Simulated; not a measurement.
C$_{4}$H$_{10}$S (`CCCCS`), relaxed with RKS PBE0-D4/def2-TZVP in the Gaussian-basis code of the program from a PBE-D4/def2-SVP geometry. The force threshold is 0.005 eV/Å; the program also tests the step.

Total charge 0; spin multiplicity 1.

Start:

```xyz
15

C    -1.317    1.348   -0.174
C    -0.213    0.942    0.805
C     0.302   -0.496    0.634
C     1.012   -0.750   -0.697
S     1.752   -2.423   -0.853
H    -0.968    1.340   -1.227
H    -1.689    2.371    0.038
H    -2.186    0.659   -0.108
H    -0.588    1.055    1.846
H     0.643    1.648    0.719
H     1.004   -0.746    1.458
H    -0.548   -1.208    0.733
H     0.344   -0.570   -1.564
H     1.876   -0.062   -0.815
H     0.575   -3.109   -0.795
```

```json
{"step": "1", "energy (eV)": "-15139.8127", "largest force (eV/Å)": "0.575", "largest move (Å)": "0.000"}
{"step": "2", "energy (eV)": "-15139.8688", "largest force (eV/Å)": "0.187", "largest move (Å)": "0.034"}
{"step": "3", "energy (eV)": "-15139.8747", "largest force (eV/Å)": "0.052", "largest move (Å)": "0.012"}
{"step": "4", "energy (eV)": "-15139.8751", "largest force (eV/Å)": "0.032", "largest move (Å)": "0.006"}
{"step": "5", "energy (eV)": "-15139.8751", "largest force (eV/Å)": "0.005", "largest move (Å)": "0.002"}
```

End:

```xyz
15

C    -1.303    1.330   -0.175
C    -0.206    0.935    0.800
C     0.297   -0.495    0.632
C     1.001   -0.737   -0.691
S     1.723   -2.391   -0.852
H    -0.955    1.321   -1.211
H    -1.673    2.336    0.034
H    -2.153    0.645   -0.106
H    -0.576    1.051    1.823
H     0.639    1.627    0.705
H     0.988   -0.743    1.442
H    -0.545   -1.191    0.723
H     0.342   -0.557   -1.542
H     1.852   -0.059   -0.798
H     0.570   -3.074   -0.784
```

Hardware: 4 threads of an Intel Xeon 6975P-C on a shared host. Wall time 13 s, peak host memory 0.66 GiB.
